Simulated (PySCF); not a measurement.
Compound: C₄H₄O₂.
Numbering: `[CH2:1]=[CH:2][C:3](=[O:4])[CH:5]=[O:6]` (hydrogens: H7, H8 on C1; H9 on C2; H10 on C5)

Structure used (PBE0-D3(BJ)/def2-SVP), in Å, numbered top down from 1:
```xyz
10
C4H4O2 angstrom
C     -1.8611    0.0290    0.2329
C     -0.6159    0.4364   -0.0348
C      0.5162   -0.5083    0.0491
O      0.4301   -1.6814    0.3383
C      1.9036    0.0560   -0.2556
O      2.1046    1.2009   -0.5522
H     -2.7155    0.7080    0.1796
H     -2.0427   -1.0133    0.5144
H     -0.3801    1.4650   -0.3195
H      2.7118   -0.7124   -0.1719
```

Method used: MP2 and CCSD/aug-cc-pVDZ in PySCF, restricted Hartree–Fock reference, frozen core, non-relativistic, gas phase, PBE0-D3(BJ)/def2-SVP geometry.

E(HF) = -303.52628 Eh.

Task: How large is the problem?

Result: 174 basis functions and 44 electrons; 6 orbitals frozen, which leaves o = 16 correlated occupied and v = 152 virtual orbitals. That is o·v = 2432 singles and o·v(o·v + 1)/2 = 2958528 distinct closed-shell doubles amplitudes before symmetry; the costliest CCSD step grows as o²v⁴ = 1.4 × 10^11.

Task: What are the MP2 and CCSD correlation energies?

Result: MP2 -0.9152 Eh and CCSD -0.9476 Eh, which gives totals of -304.44145 and -304.47384 Eh. That is 0.806 eV for each correlated electron at CCSD (2488 kJ/mol in all, 0.311 % of the total energy); MP2 gives 96.6 % of the CCSD value.

Task: What is the T1 diagnostic?

Result: 0.0165, below the customary warning level of 0.02. It is the norm of the spatial-orbital singles amplitudes over the root of the number of correlated electrons, so the norm is 0.093.

Task: How does correlation change the dipole moment?

Result: HF gives 1.62 D and CCSD (unrelaxed density) 1.34 D, a change of -0.28 D.

No triples correction and no basis-set extrapolation were made.

The job also held the EOM ionisation roots. On one thread, Arm Neoverse V1 (aarch64), no GPU, shared host with 64 logical CPUs at a one-minute load of 31, this took 11 min wall and 3.1 GiB of memory at its peak.

One conformer stands for the species.
